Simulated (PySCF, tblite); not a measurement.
# C3H3N3: protonation, part 2 of 4

tblite 0.8.0 and PySCF 2.14.0. Atoms count from 0. The steps go on from the part before.

## Step 14: Single point (C₃H₄N₃+): LC-wPBE/def2-TZVP

Geometry: PBE0-D3(BJ)/def2-SVP.

What the job is given:

```
{"job": {"kind": "sp", "xc": "LC-wPBE", "basis": "def2-TZVP", "grid": 2}, "charge": 1, "multiplicity": 1}
C      1.213166    -0.474190     0.219827
N      0.111827    -1.255754     0.182979
C     -1.106650    -0.684436     0.064996
N     -1.237302     0.612805    -0.011812
C     -0.112819     1.333042     0.032965
N      1.118292     0.826285     0.145525
H      2.188903    -0.965609     0.314344
H     -1.982469    -1.343664     0.035972
H     -0.207557     2.423669    -0.027838
H      0.200005    -2.273922     0.243810
```

What it wrote:

```text
coarse grid: 8928 points
cycle   1  E = -280.4959184271  dE =  1.870e+00  |g| = 6.919e-01  |ddm| = 2.491e+00
cycle   2  E = -280.5343399966  dE = -3.842e-02  |g| = 6.756e-01  |ddm| = 7.932e-01
cycle   3  E = -280.6211415974  dE = -8.680e-02  |g| = 9.481e-02  |ddm| = 3.618e-01
cycle   4  E = -280.6228673301  dE = -1.726e-03  |g| = 3.774e-02  |ddm| = 7.801e-02
cycle   5  E = -280.6232020000  dE = -3.347e-04  |g| = 1.100e-02  |ddm| = 3.399e-02
cycle   6  E = -280.6232286820  dE = -2.668e-05  |g| = 2.666e-03  |ddm| = 8.856e-03
cycle   7  E = -280.6232320140  dE = -3.332e-06  |g| = 1.119e-03  |ddm| = 4.622e-03
final grid: 88088 points
cycle   8  E = -280.6020384153  dE = -7.294e-05  |g| = 5.740e-03  |ddm| = 4.082e-02
cycle   9  E = -280.6020407488  dE = -2.334e-06  |g| = 4.282e-03  |ddm| = 5.081e-03
cycle  10  E = -280.6020439401  dE = -3.191e-06  |g| = 5.719e-04  |ddm| = 2.048e-03
cycle  11  E = -280.6020440072  dE = -6.705e-08  |g| = 2.213e-04  |ddm| = 4.687e-04
cycle  12  E = -280.6020440189  dE = -1.178e-08  |g| = 7.712e-05  |ddm| = 1.817e-04
cycle  13  E = -280.6020440206  dE = -1.696e-09  |g| = 3.397e-05  |ddm| = 6.802e-05
converged SCF energy = -280.6020440206
```

It took 21 s on 1 thread of Intel Xeon at 2.80GHz, shared host; peak memory 0.61 GiB.

## Step 15: Protonation: LC-wPBE/def2-TZVP

This step combines the energies above: geometries from PBE0-D3(BJ)/def2-SVP, zero-point and thermal terms from GFN2-xTB.

What the job is given:

```
{"job": {"kind": "pa", "geom": {"xc": "PBE0", "basis": "def2-SVP", "d3": "d3bj", "grid": 1}, "level": {"xc": "LC-wPBE", "basis": "def2-TZVP"}}, "charge": 0, "multiplicity": 1}
C      1.174586    -0.540681     0.071799
N      0.131067    -1.353806    -0.060156
C     -1.047398    -0.738843    -0.085074
N     -1.235253     0.573889     0.009202
C     -0.118078     1.282778     0.138625
N      1.113370     0.783298     0.176079
H      2.170093    -1.001231     0.096783
H     -1.940092    -1.367673    -0.192341
H     -0.221102     2.371966     0.221468
```

Output (the driver's rows laid out field by field):

```text
protonation site by site, LC-wPBE/def2-TZVP // PBE0-D3(BJ)/def2-SVP

row 1
  formula                 C3H4N3
  charge                  1
  multiplicity            1
  smiles                  c1nc[nH+]cn1
  kept                    yes
  pieces                  1
  point_group             C2v
  atom                    1
  element                 N
  electronic              880.34
  enthalpy                857.01
  free_energy             828.92
  share_gas               1.0
```

Run time: 41 s. Hardware: 1 thread of Intel Xeon at 2.80GHz, shared host; peak memory 0.61 GiB.

Energy given off on adding a proton (kJ/mol, gas phase, 298 K for the thermal columns):

| site | product | electronic | enthalpy | free energy |
| --- | --- | --- | --- | --- |
| N1 | c1nc[nH+]cn1 | 880.3 | 857.0 | 828.9 |

## Step 16: Single point (C₃H₃N₃): PBE0-D3(BJ)/6-311+G**

Geometry: PBE0-D3(BJ)/def2-SVP.

Settings changed since step 15:

```diff
@@ -1,2 +1,2 @@
-{"job": {"kind": "pa", "geom": {"xc": "PBE0", "basis": "def2-SVP", "d3": "d3bj", "grid": 1}, "level": {"xc": "LC-wPBE", "basis": "def2-TZVP"}}, "charge": 0, "multiplicity": 1}
+{"job": {"kind": "sp", "xc": "PBE0", "basis": "6-311+G**", "d3": "d3bj", "grid": 2}, "charge": 0, "multiplicity": 1}
 C      1.174586    -0.540681     0.071799
```

What it wrote:

```text
coarse grid: 8304 points
cycle   1  E = -280.0892749720  dE =  1.169e+00  |g| = 4.418e-01  |ddm| = 2.844e+00
cycle   2  E = -280.0504093314  dE =  3.887e-02  |g| = 6.395e-01  |ddm| = 1.246e+00
cycle   3  E = -280.1320558432  dE = -8.165e-02  |g| = 3.644e-02  |ddm| = 5.520e-01
cycle   4  E = -280.1322834198  dE = -2.276e-04  |g| = 1.154e-02  |ddm| = 6.909e-02
cycle   5  E = -280.1323075909  dE = -2.417e-05  |g| = 3.178e-03  |ddm| = 1.610e-02
cycle   6  E = -280.1323100324  dE = -2.442e-06  |g| = 8.080e-04  |ddm| = 3.265e-03
final grid: 82720 points
cycle   7  E = -280.1210791302  dE = -3.020e-05  |g| = 4.880e-03  |ddm| = 3.809e-02
cycle   8  E = -280.1210785887  dE =  5.416e-07  |g| = 5.237e-03  |ddm| = 7.557e-03
cycle   9  E = -280.1210844035  dE = -5.815e-06  |g| = 1.004e-03  |ddm| = 3.859e-03
cycle  10  E = -280.1210846097  dE = -2.061e-07  |g| = 3.120e-04  |ddm| = 1.002e-03
cycle  11  E = -280.1210846273  dE = -1.763e-08  |g| = 1.489e-04  |ddm| = 3.499e-04
cycle  12  E = -280.1210846320  dE = -4.671e-09  |g| = 2.107e-05  |ddm| = 1.223e-04
converged SCF energy = -280.1210846320
```

It took 4.6 s on 1 thread of Intel Xeon at 2.80GHz, shared host; peak memory 0.56 GiB.

## Step 17: Single point (C3H4N3+): PBE0-D3(BJ)/6-311+G**

Geometry: PBE0-D3(BJ)/def2-SVP.

What the job is given:

```
{"job": {"kind": "sp", "xc": "PBE0", "basis": "6-311+G**", "d3": "d3bj", "grid": 2}, "charge": 1, "multiplicity": 1}
C      1.213166    -0.474190     0.219827
N      0.111827    -1.255754     0.182979
C     -1.106650    -0.684436     0.064996
N     -1.237302     0.612805    -0.011812
C     -0.112819     1.333042     0.032965
N      1.118292     0.826285     0.145525
H      2.188903    -0.965609     0.314344
H     -1.982469    -1.343664     0.035972
H     -0.207557     2.423669    -0.027838
H      0.200005    -2.273922     0.243810
```

What it wrote:

```text
coarse grid: 8928 points
cycle   1  E = -280.3974231262  dE =  1.555e+00  |g| = 5.166e-01  |ddm| = 2.854e+00
cycle   2  E = -280.3025041445  dE =  9.492e-02  |g| = 8.536e-01  |ddm| = 1.696e+00
cycle   3  E = -280.4622884566  dE = -1.598e-01  |g| = 1.248e-01  |ddm| = 9.154e-01
cycle   4  E = -280.4651442928  dE = -2.856e-03  |g| = 5.171e-02  |ddm| = 1.260e-01
cycle   5  E = -280.4657642590  dE = -6.200e-04  |g| = 1.560e-02  |ddm| = 5.020e-02
cycle   6  E = -280.4658153297  dE = -5.107e-05  |g| = 2.350e-03  |ddm| = 1.092e-02
cycle   7  E = -280.4658167129  dE = -1.383e-06  |g| = 4.070e-04  |ddm| = 2.681e-03
final grid: 88088 points
cycle   8  E = -280.4533309078  dE = -3.437e-05  |g| = 5.286e-03  |ddm| = 3.784e-02
cycle   9  E = -280.4533306108  dE =  2.970e-07  |g| = 5.617e-03  |ddm| = 7.593e-03
cycle  10  E = -280.4533370081  dE = -6.397e-06  |g| = 9.394e-04  |ddm| = 3.720e-03
cycle  11  E = -280.4533371888  dE = -1.807e-07  |g| = 2.857e-04  |ddm| = 8.210e-04
cycle  12  E = -280.4533372035  dE = -1.471e-08  |g| = 1.181e-04  |ddm| = 2.756e-04
cycle  13  E = -280.4533372063  dE = -2.817e-09  |g| = 3.361e-05  |ddm| = 1.152e-04
converged SCF energy = -280.4533372063
```

Run time: 5.7 s. Hardware: 1 thread of Intel Xeon at 2.80GHz, shared host; peak memory 0.6 GiB.

## Step 18: Protonation: PBE0-D3(BJ)/6-311+G**

This step combines the energies above: geometries from PBE0-D3(BJ)/def2-SVP, zero-point and thermal terms from GFN2-xTB.

What the job is given:

```
{"job": {"kind": "pa", "geom": {"xc": "PBE0", "basis": "def2-SVP", "d3": "d3bj", "grid": 1}, "level": {"xc": "PBE0", "basis": "6-311+G**", "d3": "d3bj"}}, "charge": 0, "multiplicity": 1}
C      1.174586    -0.540681     0.071799
N      0.131067    -1.353806    -0.060156
C     -1.047398    -0.738843    -0.085074
N     -1.235253     0.573889     0.009202
C     -0.118078     1.282778     0.138625
N      1.113370     0.783298     0.176079
H      2.170093    -1.001231     0.096783
H     -1.940092    -1.367673    -0.192341
H     -0.221102     2.371966     0.221468
```

Output (the driver's rows laid out field by field):

```text
protonation site by site, PBE0-D3(BJ)/6-311+G** // PBE0-D3(BJ)/def2-SVP

row 1
  formula                 C3H4N3
  charge                  1
  multiplicity            1
  smiles                  c1nc[nH+]cn1
  kept                    yes
  pieces                  1
  point_group             C2v
  atom                    1
  element                 N
  electronic              872.33
  enthalpy                849.0
  free_energy             820.9
  share_gas               1.0
```

It took 10 s on 1 thread of Intel Xeon at 2.80GHz, shared host; peak memory 0.6 GiB.

Energy given off on adding a proton (kJ/mol, gas phase, 298 K for the thermal columns):

| site | product | electronic | enthalpy | free energy |
| --- | --- | --- | --- | --- |
| N1 | c1nc[nH+]cn1 | 872.3 | 849.0 | 820.9 |

## Step 19: Single point (C3H3N3): BP86-D3(BJ)/def2-TZVP

Geometry: PBE0-D3(BJ)/def2-SVP.

Settings changed since step 18:

```diff
@@ -1,2 +1,2 @@
-{"job": {"kind": "pa", "geom": {"xc": "PBE0", "basis": "def2-SVP", "d3": "d3bj", "grid": 1}, "level": {"xc": "PBE0", "basis": "6-311+G**", "d3": "d3bj"}}, "charge": 0, "multiplicity": 1}
+{"job": {"kind": "sp", "xc": "BP86", "basis": "def2-TZVP", "d3": "d3bj", "grid": 2}, "charge": 0, "multiplicity": 1}
 C      1.174586    -0.540681     0.071799
```

What it wrote:

```text
coarse grid: 8304 points
cycle   1  E = -280.4562746511  dE =  9.734e-01  |g| = 4.693e-01  |ddm| = 2.541e+00
cycle   2  E = -280.3289386923  dE =  1.273e-01  |g| = 8.990e-01  |ddm| = 9.830e-01
cycle   3  E = -280.5024663127  dE = -1.735e-01  |g| = 9.512e-02  |ddm| = 6.495e-01
cycle   4  E = -280.5044463967  dE = -1.980e-03  |g| = 1.917e-02  |ddm| = 7.933e-02
cycle   5  E = -280.5045235450  dE = -7.715e-05  |g| = 8.064e-03  |ddm| = 2.644e-02
cycle   6  E = -280.5045372000  dE = -1.366e-05  |g| = 2.223e-03  |ddm| = 7.156e-03
cycle   7  E = -280.5045382504  dE = -1.050e-06  |g| = 8.331e-04  |ddm| = 1.952e-03
final grid: 82720 points
cycle   8  E = -280.4855856320  dE = -6.772e-05  |g| = 6.073e-03  |ddm| = 6.814e-02
cycle   9  E = -280.4855546411  dE =  3.099e-05  |g| = 1.286e-02  |ddm| = 1.342e-02
cycle  10  E = -280.4855918757  dE = -3.723e-05  |g| = 2.525e-03  |ddm| = 9.474e-03
cycle  11  E = -280.4855934311  dE = -1.555e-06  |g| = 6.536e-04  |ddm| = 2.176e-03
cycle  12  E = -280.4855934585  dE = -2.738e-08  |g| = 3.313e-04  |ddm| = 5.361e-04
cycle  13  E = -280.4855934829  dE = -2.437e-08  |g| = 1.182e-05  |ddm| = 1.933e-04
cycle  14  E = -280.4855934829  dE = -2.672e-11  |g| = 4.178e-06  |ddm| = 1.158e-05
converged SCF energy = -280.4855934829
```

Run time: 19 s. Hardware: 1 thread of Intel Xeon at 2.80GHz, shared host; peak memory 0.5 GiB.

## Step 20: Single point (C₃H₄N₃+): BP86-D3(BJ)/def2-TZVP

Geometry: PBE0-D3(BJ)/def2-SVP.

What the job is given:

```
{"job": {"kind": "sp", "xc": "BP86", "basis": "def2-TZVP", "d3": "d3bj", "grid": 2}, "charge": 1, "multiplicity": 1}
C      1.213166    -0.474190     0.219827
N      0.111827    -1.255754     0.182979
C     -1.106650    -0.684436     0.064996
N     -1.237302     0.612805    -0.011812
C     -0.112819     1.333042     0.032965
N      1.118292     0.826285     0.145525
H      2.188903    -0.965609     0.314344
H     -1.982469    -1.343664     0.035972
H     -0.207557     2.423669    -0.027838
H      0.200005    -2.273922     0.243810
```

What it wrote:

```text
coarse grid: 8928 points
cycle   1  E = -280.7808682612  dE =  1.316e+00  |g| = 4.905e-01  |ddm| = 2.568e+00
cycle   2  E = -280.5100903846  dE =  2.708e-01  |g| = 1.179e+00  |ddm| = 1.136e+00
cycle   3  E = -280.8320657456  dE = -3.220e-01  |g| = 1.788e-01  |ddm| = 7.999e-01
cycle   4  E = -280.8368778681  dE = -4.812e-03  |g| = 9.983e-02  |ddm| = 1.515e-01
cycle   5  E = -280.8393043993  dE = -2.427e-03  |g| = 1.958e-02  |ddm| = 6.834e-02
cycle   6  E = -280.8393842269  dE = -7.983e-05  |g| = 5.634e-03  |ddm| = 1.343e-02
cycle   7  E = -280.8393910543  dE = -6.827e-06  |g| = 1.385e-03  |ddm| = 3.770e-03
final grid: 88088 points
cycle   8  E = -280.8188313606  dE = -7.913e-05  |g| = 5.383e-03  |ddm| = 6.851e-02
cycle   9  E = -280.8188222637  dE =  9.097e-06  |g| = 8.248e-03  |ddm| = 8.548e-03
cycle  10  E = -280.8188366808  dE = -1.442e-05  |g| = 1.841e-03  |ddm| = 5.461e-03
cycle  11  E = -280.8188374386  dE = -7.578e-07  |g| = 4.934e-04  |ddm| = 1.298e-03
cycle  12  E = -280.8188374714  dE = -3.279e-08  |g| = 3.336e-04  |ddm| = 4.455e-04
cycle  13  E = -280.8188374968  dE = -2.541e-08  |g| = 3.241e-05  |ddm| = 1.971e-04
cycle  14  E = -280.8188374969  dE = -1.156e-10  |g| = 2.129e-05  |ddm| = 2.954e-05
converged SCF energy = -280.8188374969
```

It took 21 s on 1 thread of Intel Xeon at 2.80GHz, shared host; peak memory 0.5 GiB.

## Step 21: Protonation: BP86-D3(BJ)/def2-TZVP

This step combines the energies above: geometries from PBE0-D3(BJ)/def2-SVP, zero-point and thermal terms from GFN2-xTB.

What the job is given:

```
{"job": {"kind": "pa", "geom": {"xc": "PBE0", "basis": "def2-SVP", "d3": "d3bj", "grid": 1}, "level": {"xc": "BP86", "basis": "def2-TZVP", "d3": "d3bj"}}, "charge": 0, "multiplicity": 1}
C      1.174586    -0.540681     0.071799
N      0.131067    -1.353806    -0.060156
C     -1.047398    -0.738843    -0.085074
N     -1.235253     0.573889     0.009202
C     -0.118078     1.282778     0.138625
N      1.113370     0.783298     0.176079
H      2.170093    -1.001231     0.096783
H     -1.940092    -1.367673    -0.192341
H     -0.221102     2.371966     0.221468
```

Output (the driver's rows laid out field by field):

```text
protonation site by site, BP86-D3(BJ)/def2-TZVP // PBE0-D3(BJ)/def2-SVP

row 1
  formula                 C3H4N3
  charge                  1
  multiplicity            1
  smiles                  c1nc[nH+]cn1
  kept                    yes
  pieces                  1
  point_group             C2v
  atom                    1
  element                 N
  electronic              874.93
  enthalpy                851.6
  free_energy             823.51
  share_gas               1.0
```

Wall time 40 s (1 thread of Intel Xeon at 2.80GHz, shared host); peak memory 0.5 GiB.

Energy given off on adding a proton (kJ/mol, gas phase, 298 K for the thermal columns):

| site | product | electronic | enthalpy | free energy |
| --- | --- | --- | --- | --- |
| N1 | c1nc[nH+]cn1 | 874.9 | 851.6 | 823.5 |

## Step 22: Single point (C3H3N3): PBE0-D3(BJ)/pcseg-2

Geometry: PBE0-D3(BJ)/def2-SVP.

Settings changed since step 21:

```diff
@@ -1,2 +1,2 @@
-{"job": {"kind": "pa", "geom": {"xc": "PBE0", "basis": "def2-SVP", "d3": "d3bj", "grid": 1}, "level": {"xc": "BP86", "basis": "def2-TZVP", "d3": "d3bj"}}, "charge": 0, "multiplicity": 1}
+{"job": {"kind": "sp", "xc": "PBE0", "basis": "pcseg-2", "d3": "d3bj", "grid": 2}, "charge": 0, "multiplicity": 1}
 C      1.174586    -0.540681     0.071799
```

What it wrote:

```text
coarse grid: 8304 points
cycle   1  E = -280.1008008860  dE =  1.143e+00  |g| = 4.319e-01  |ddm| = 2.542e+00
cycle   2  E = -280.0643100500  dE =  3.649e-02  |g| = 6.242e-01  |ddm| = 6.558e-01
cycle   3  E = -280.1426659432  dE = -7.836e-02  |g| = 3.315e-02  |ddm| = 3.667e-01
cycle   4  E = -280.1428645269  dE = -1.986e-04  |g| = 1.124e-02  |ddm| = 3.267e-02
cycle   5  E = -280.1428872923  dE = -2.277e-05  |g| = 2.988e-03  |ddm| = 9.080e-03
cycle   6  E = -280.1428893535  dE = -2.061e-06  |g| = 9.140e-04  |ddm| = 3.262e-03
final grid: 82720 points
cycle   7  E = -280.1496452279  dE = -5.515e-05  |g| = 4.926e-03  |ddm| = 4.054e-02
cycle   8  E = -280.1496447812  dE =  4.467e-07  |g| = 5.320e-03  |ddm| = 8.971e-03
cycle   9  E = -280.1496509931  dE = -6.212e-06  |g| = 9.877e-04  |ddm| = 4.353e-03
cycle  10  E = -280.1496511893  dE = -1.962e-07  |g| = 3.588e-04  |ddm| = 8.698e-04
cycle  11  E = -280.1496512145  dE = -2.516e-08  |g| = 1.498e-04  |ddm| = 2.813e-04
cycle  12  E = -280.1496512191  dE = -4.604e-09  |g| = 2.523e-05  |ddm| = 1.001e-04
converged SCF energy = -280.1496512191
```

It took 8.8 s on 1 thread of Intel Xeon at 2.80GHz, shared host; peak memory 0.64 GiB.

## Step 23: Single point (C₃H₄N₃+): PBE0-D3(BJ)/pcseg-2

Geometry: PBE0-D3(BJ)/def2-SVP.

What the job is given:

```
{"job": {"kind": "sp", "xc": "PBE0", "basis": "pcseg-2", "d3": "d3bj", "grid": 2}, "charge": 1, "multiplicity": 1}
C      1.213166    -0.474190     0.219827
N      0.111827    -1.255754     0.182979
C     -1.106650    -0.684436     0.064996
N     -1.237302     0.612805    -0.011812
C     -0.112819     1.333042     0.032965
N      1.118292     0.826285     0.145525
H      2.188903    -0.965609     0.314344
H     -1.982469    -1.343664     0.035972
H     -0.207557     2.423669    -0.027838
H      0.200005    -2.273922     0.243810
```

What it wrote:

```text
coarse grid: 8928 points
cycle   1  E = -280.4116559448  dE =  1.526e+00  |g| = 5.046e-01  |ddm| = 2.579e+00
cycle   2  E = -280.3162652909  dE =  9.539e-02  |g| = 8.487e-01  |ddm| = 9.942e-01
cycle   3  E = -280.4752567028  dE = -1.590e-01  |g| = 1.189e-01  |ddm| = 5.939e-01
cycle   4  E = -280.4778181548  dE = -2.561e-03  |g| = 5.116e-02  |ddm| = 1.078e-01
cycle   5  E = -280.4784269714  dE = -6.088e-04  |g| = 1.521e-02  |ddm| = 4.263e-02
cycle   6  E = -280.4784763495  dE = -4.938e-05  |g| = 2.379e-03  |ddm| = 1.015e-02
cycle   7  E = -280.4784777635  dE = -1.414e-06  |g| = 3.915e-04  |ddm| = 2.073e-03
final grid: 88088 points
cycle   8  E = -280.4842986526  dE = -6.251e-05  |g| = 5.432e-03  |ddm| = 4.081e-02
cycle   9  E = -280.4842982845  dE =  3.681e-07  |g| = 5.891e-03  |ddm| = 7.986e-03
cycle  10  E = -280.4843055125  dE = -7.228e-06  |g| = 9.224e-04  |ddm| = 3.971e-03
cycle  11  E = -280.4843056835  dE = -1.709e-07  |g| = 3.337e-04  |ddm| = 7.933e-04
cycle  12  E = -280.4843057041  dE = -2.065e-08  |g| = 1.313e-04  |ddm| = 2.510e-04
cycle  13  E = -280.4843057076  dE = -3.468e-09  |g| = 3.862e-05  |ddm| = 9.958e-05
converged SCF energy = -280.4843057076
```

Wall time 10 s (1 thread of Intel Xeon at 2.80GHz, shared host); peak memory 0.68 GiB.

## Step 24: Protonation: PBE0-D3(BJ)/pcseg-2

This step combines the energies above: geometries from PBE0-D3(BJ)/def2-SVP, zero-point and thermal terms from GFN2-xTB.

What the job is given:

```
{"job": {"kind": "pa", "geom": {"xc": "PBE0", "basis": "def2-SVP", "d3": "d3bj", "grid": 1}, "level": {"xc": "PBE0", "basis": "pcseg-2", "d3": "d3bj"}}, "charge": 0, "multiplicity": 1}
C      1.174586    -0.540681     0.071799
N      0.131067    -1.353806    -0.060156
C     -1.047398    -0.738843    -0.085074
N     -1.235253     0.573889     0.009202
C     -0.118078     1.282778     0.138625
N      1.113370     0.783298     0.176079
H      2.170093    -1.001231     0.096783
H     -1.940092    -1.367673    -0.192341
H     -0.221102     2.371966     0.221468
```

Output (the driver's rows laid out field by field):

```text
protonation site by site, PBE0-D3(BJ)/pcseg-2 // PBE0-D3(BJ)/def2-SVP

row 1
  formula                 C3H4N3
  charge                  1
  multiplicity            1
  smiles                  c1nc[nH+]cn1
  kept                    yes
  pieces                  1
  point_group             C2v
  atom                    1
  element                 N
  electronic              878.64
  enthalpy                855.3
  free_energy             827.21
  share_gas               1.0
```

Run time: 19 s. Hardware: 1 thread of Intel Xeon at 2.80GHz, shared host; peak memory 0.68 GiB.

Energy given off on adding a proton (kJ/mol, gas phase, 298 K for the thermal columns):

| site | product | electronic | enthalpy | free energy |
| --- | --- | --- | --- | --- |
| N1 | c1nc[nH+]cn1 | 878.6 | 855.3 | 827.2 |

## Step 25: Single point (C3H3N3): PBE0-D3(BJ)/ma-def2-TZVP

Geometry: PBE0-D3(BJ)/def2-SVP.

Settings changed since step 24:

```diff
@@ -1,2 +1,2 @@
-{"job": {"kind": "pa", "geom": {"xc": "PBE0", "basis": "def2-SVP", "d3": "d3bj", "grid": 1}, "level": {"xc": "PBE0", "basis": "pcseg-2", "d3": "d3bj"}}, "charge": 0, "multiplicity": 1}
+{"job": {"kind": "sp", "xc": "PBE0", "basis": "ma-def2-TZVP", "d3": "d3bj", "grid": 2}, "charge": 0, "multiplicity": 1}
 C      1.174586    -0.540681     0.071799
```

What it wrote:

```text
coarse grid: 8304 points
cycle   1  E = -280.1263944113  dE =  1.149e+00  |g| = 4.379e-01  |ddm| = 2.490e+00
cycle   2  E = -280.0886415421  dE =  3.775e-02  |g| = 6.355e-01  |ddm| = 8.590e-01
cycle   3  E = -280.1687779123  dE = -8.014e-02  |g| = 3.369e-02  |ddm| = 3.711e-01
cycle   4  E = -280.1689751238  dE = -1.972e-04  |g| = 1.161e-02  |ddm| = 3.758e-02
cycle   5  E = -280.1689994013  dE = -2.428e-05  |g| = 2.931e-03  |ddm| = 9.763e-03
cycle   6  E = -280.1690013471  dE = -1.946e-06  |g| = 1.001e-03  |ddm| = 2.749e-03
final grid: 82720 points
cycle   7  E = -280.1541545158  dE = -5.083e-05  |g| = 5.227e-03  |ddm| = 6.031e-02
cycle   8  E = -280.1541537035  dE =  8.124e-07  |g| = 5.578e-03  |ddm| = 7.523e-03
cycle   9  E = -280.1541602935  dE = -6.590e-06  |g| = 1.147e-03  |ddm| = 4.003e-03
cycle  10  E = -280.1541605544  dE = -2.610e-07  |g| = 4.053e-04  |ddm| = 9.319e-04
cycle  11  E = -280.1541605876  dE = -3.321e-08  |g| = 1.605e-04  |ddm| = 3.206e-04
cycle  12  E = -280.1541605929  dE = -5.218e-09  |g| = 2.564e-05  |ddm| = 1.024e-04
converged SCF energy = -280.1541605929
```

Wall time 9 s (1 thread of Intel Xeon at 2.80GHz, shared host); peak memory 0.65 GiB.

## Step 26: Single point (C₃H₄N₃+): PBE0-D3(BJ)/ma-def2-TZVP

Geometry: PBE0-D3(BJ)/def2-SVP.

What the job is given:

```
{"job": {"kind": "sp", "xc": "PBE0", "basis": "ma-def2-TZVP", "d3": "d3bj", "grid": 2}, "charge": 1, "multiplicity": 1}
C      1.213166    -0.474190     0.219827
N      0.111827    -1.255754     0.182979
C     -1.106650    -0.684436     0.064996
N     -1.237302     0.612805    -0.011812
C     -0.112819     1.333042     0.032965
N      1.118292     0.826285     0.145525
H      2.188903    -0.965609     0.314344
H     -1.982469    -1.343664     0.035972
H     -0.207557     2.423669    -0.027838
H      0.200005    -2.273922     0.243810
```

What it wrote:

```text
coarse grid: 8928 points
cycle   1  E = -280.4370634087  dE =  1.531e+00  |g| = 5.096e-01  |ddm| = 2.524e+00
cycle   2  E = -280.3401006040  dE =  9.696e-02  |g| = 8.571e-01  |ddm| = 1.074e+00
cycle   3  E = -280.5009515717  dE = -1.609e-01  |g| = 1.205e-01  |ddm| = 6.118e-01
cycle   4  E = -280.5034914197  dE = -2.540e-03  |g| = 5.404e-02  |ddm| = 9.974e-02
cycle   5  E = -280.5041646468  dE = -6.732e-04  |g| = 1.537e-02  |ddm| = 4.083e-02
cycle   6  E = -280.5042146324  dE = -4.999e-05  |g| = 2.484e-03  |ddm| = 9.470e-03
cycle   7  E = -280.5042161665  dE = -1.534e-06  |g| = 3.908e-04  |ddm| = 2.284e-03
final grid: 88088 points
cycle   8  E = -280.4881437263  dE = -5.690e-05  |g| = 5.764e-03  |ddm| = 5.786e-02
cycle   9  E = -280.4881432417  dE =  4.847e-07  |g| = 6.082e-03  |ddm| = 7.535e-03
cycle  10  E = -280.4881507133  dE = -7.472e-06  |g| = 1.034e-03  |ddm| = 3.851e-03
cycle  11  E = -280.4881509211  dE = -2.078e-07  |g| = 3.602e-04  |ddm| = 7.663e-04
cycle  12  E = -280.4881509459  dE = -2.485e-08  |g| = 1.376e-04  |ddm| = 2.670e-04
cycle  13  E = -280.4881509497  dE = -3.791e-09  |g| = 3.993e-05  |ddm| = 1.005e-04
converged SCF energy = -280.4881509497
```

Run time: 11 s. Hardware: 1 thread of Intel Xeon at 2.80GHz, shared host; peak memory 0.67 GiB.

[end of part 2 of 4]
